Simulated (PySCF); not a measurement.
# UM06-2X/6-31G run of [BH3]− (SMILES [BH3-])

Aim: the vertical ionisation energy of [BH3]− at UM06-2X/6-31G, from 2 runs. 

The results are computed with PySCF 2.14.0.

### 1 The system as given

[BH3]−: 4 atoms, total charge -1, spin state doublet. SMILES: `[BH3-]`. Geometry: relaxed at GFN2-xTB.

Bond lengths: B1–H2 1.254 Å, B1–H3 1.254 Å, B1–H4 1.254 Å. Angles: H2–B1–H3 111.5°, H2–B1–H4 111.5°, H3–B1–H4 111.5°.

### 2 A single-point energy at UM06-2X/6-31G

Input file calc.py:

```python
from pyscf import gto, dft

mol = gto.Mole()
mol.atom = 'B 0.150430 -0.037330 -0.233800; H 0.917080 0.452560 0.628490; H -0.279230 -1.161080 0.118390; H -0.788270 0.745860 -0.513080'
mol.charge = -1
mol.verbose = 3
mol.spin = 1
mol.basis = '6-31g'
mol.max_memory = 1860
mol.build()

calc0 = dft.UKS(mol, xc='m06-2x')
calc0.conv_tol = 1e-10
calc0.grids.level = 5
calc0.kernel()
if not calc0.converged:
    calc0 = calc0.newton().run(calc0.mo_coeff, calc0.mo_occ)

etot = calc0.e_tot
print('E = %.10f Eh' % etot)
```

Command:

```
$ OMP_NUM_THREADS=1 python calc.py
```

Log:

```text
WARN: HOMO -0.111570586312408 >= LUMO -0.111570586312407

converged SCF energy = -26.5370279401095  <S^2> = 0.75313912  2S+1 = 2.0031367
E = -26.5370279401 Eh
```

Run time: 3.6 s. Hardware: 1 thread of Arm Neoverse V1, shared host; peak memory 0.19 GiB.

### 3 Singlet neutral BH3

Input file job.py:

```python
from pyscf import gto, dft

mol = gto.M(
    atom='B 0.150430 -0.037330 -0.233800; H 0.917080 0.452560 0.628490; H -0.279230 -1.161080 0.118390; H -0.788270 0.745860 -0.513080',
    basis='6-31g',
    verbose=3,
    max_memory=1860,
)

ks = dft.RKS(mol)
ks.xc = 'm06-2x'
ks.grids.level = 5
ks.conv_tol = 1e-10
ks.kernel()
if not ks.converged:
    ks = ks.newton().run(ks.mo_coeff, ks.mo_occ)

etot = ks.e_tot
print('E(%s) = %.9f' % ('M06-2X', etot))
```

Command:

```
$ OMP_NUM_THREADS=1 python job.py
```

Log:

```text
converged SCF energy = -26.5447409739882
E(M06-2X) = -26.544740974
```

Run time: 1.8 s. Hardware: 1 thread of Arm Neoverse V1, shared host; peak memory 0.17 GiB.

### 4 Results

Level: UM06-2X/6-31G.

| quantity | value |
| --- | --- |
| doublet [BH3]−: total energy | -26.53703 Eh |
| doublet [BH3]−: HOMO energy (highest over α and β) | 2.10 eV |
| doublet [BH3]−: LUMO energy (lowest over α and β) | 7.64 eV |
| doublet [BH3]−: ⟨S²⟩ | 0.753 |
| singlet neutral BH3: total energy | -26.54474 Eh |
| singlet neutral BH3: dipole moment | 0.79 D |
| singlet neutral BH3: HOMO energy | -10.65 eV |
| singlet neutral BH3: LUMO energy | -1.42 eV |
| singlet neutral BH3: HOMO–LUMO gap | 9.23 eV |
| vertical ionisation energy (to the singlet neutral) | -0.210 eV |

In words: The species is unbound against losing an electron at this level, by 0.21 eV (−4.8 kcal/mol); missing correlation or diffuse functions can give that sign where the real anion is bound. The HOMO (doublet [BH3]−) lies at positive energy, 2.10 eV; only total energies tell whether the electron is bound.
